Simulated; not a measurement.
Debugging a single point in a Gaussian basis of C3H6N2, SMILES CC1=NC1N (unnamed code through its Python package).

The script, `energy_c3h6n2.py`:
```python
from pathlib import Path

import dft as az
from ase import Atoms

BASIS_SET = "def2-SVPD"
METHOD = "MP2"

atoms = Atoms(["C", "C", "N", "C", "N", "H", "H", "H", "H", "H", "H"], positions=[
    [-1.1208, -1.129, 0.7711],
    [-0.1274, -0.1233, 0.5659],
    [0.992, 0.2565, 0.9306],
    [0.3833, 0.9642, -0.2284],
    [0.989, 0.6442, -1.4892],
    [-2.1299, -0.6386, 0.4643],
    [-1.1826, -1.3833, 1.8126],
    [-0.9329, -1.9482, 0.1374],
    [-0.0361, 1.975, 0.0168],
    [1.6471, -0.109, -1.2649],
    [1.5835, 1.4346, -1.6955],
])
system = az.Crystal.molecule_from_ase(atoms)

calculation = (
    system
    .basis(gaussian=BASIS_SET)
    .correlation(METHOD)
    .orbitals()
)
print(calculation.to_yaml())
result = calculation.run(threads=1, backend="cpu", runs_dir="runs")
summary = result.report

for key in ("converged", "free_energy_ev", "reference_energy_ev", "n_frozen", "n_occupied", "n_virtual"):
    print(f"{key:22s} {summary[key]}")

parts = summary["correlation"]
for name in ("random_phase", "coupled_cluster", "perturbative"):
    if name in parts:
        print(f"{name:16s} {parts[name]['energy']['hartree']:12.7f} Ha")
if "second_order" in parts:
    pair = parts["second_order"]
    print(f"MP2 same spin {pair['same_spin']['hartree']:.7f} Ha, opposite spin {pair['opposite_spin']['hartree']:.7f} Ha")

state = summary["mean_field"]["state"]
print(f"mean field: {state['energy']['hartree']:.7f} Ha, <S^2> = {abs(state['spin_squared']):.4f}, stability: {state.get('stability', {}).get('kind')}")

lines = Path(summary["orbitals_path"]).read_text().splitlines()
field_of = lambda key: [line.split("=")[1].strip() for line in lines if line.startswith(key)]
orbitals = [(27.211386 * float(e), s, float(n)) for e, s, n in zip(field_of("Ene="), field_of("Spin="), field_of("Occup="))]
homo = max(e for e, _, n in orbitals if n > 0.5)
lumo = min(e for e, _, n in orbitals if n < 0.5)
print(f"HOMO {homo:.3f} eV, LUMO {lumo:.3f} eV, gap {lumo - homo:.3f} eV")
```

`python energy_c3h6n2.py` gives:
```text
Traceback (most recent call last):
  File "energy_c3h6n2.py", line 26, in <module>
    .basis(gaussian=BASIS_SET)
     ^^^^^
AttributeError: 'Crystal' object has no attribute 'basis'
```

What is wrong, and how is it mended?

The fault: settings are called on the crystal, without .calculation(). The change:

```diff
--- before
+++ after
@@ -24,3 +24,3 @@
 calculation = (
-    system
+    system.calculation()
     .basis(gaussian=BASIS_SET)
```

With that change:

Output of `python energy_c3h6n2.py`:
```text
crystal:
  periodic: [false, false, false]
  atoms:
    - { symbol: C, position_ang: [-1.1208, -1.129, 0.7711] }
    - { symbol: C, position_ang: [-0.1274, -0.1233, 0.5659] }
    - { symbol: "N", position_ang: [0.992, 0.2565, 0.9306] }
    - { symbol: C, position_ang: [0.3833, 0.9642, -0.2284] }
    - { symbol: "N", position_ang: [0.989, 0.6442, -1.4892] }
    - { symbol: H, position_ang: [-2.1299, -0.6386, 0.4643] }
    - { symbol: H, position_ang: [-1.1826, -1.3833, 1.8126] }
    - { symbol: H, position_ang: [-0.9329, -1.9482, 0.1374] }
    - { symbol: H, position_ang: [-0.0361, 1.975, 0.0168] }
    - { symbol: H, position_ang: [1.6471, -0.109, -1.2649] }
    - { symbol: H, position_ang: [1.5835, 1.4346, -1.6955] }
basis:
  gaussian:
    orbitals: def2-SVPD
correlation:
  method: mp2
output:
  orbitals: {}

converged              True
free_energy_ev         -6163.912027311554
reference_energy_ev    -6142.9593683916755
n_frozen               5
n_occupied             [14, 14]
n_virtual              [129, 129]
MP2 same spin -0.1946601 Ha, opposite spin -0.5753359 Ha
mean field: -225.7495929 Ha, <S^2> = 0.0000, stability: minimum
HOMO -9.689 eV, LUMO 2.691 eV, gap 12.380 eV
```

Caveats:
- Total energies depend on the basis set; only differences at equal settings carry meaning.
- The geometry is a force-field or estimated start, not a minimum of this method, and the basis set is short of its limit.
- Levels such as HOMO and LUMO are orbital energies: in Hartree-Fock the gap is too wide and the LUMO hangs on the basis.
- Inner cores stay frozen, so this is valence correlation.
- S² is that of the Hartree-Fock reference.
- Hardware and time: 4.7 s on 1 thread of Arm Neoverse V2, with other jobs on the host, peak memory 0.39 GiB.
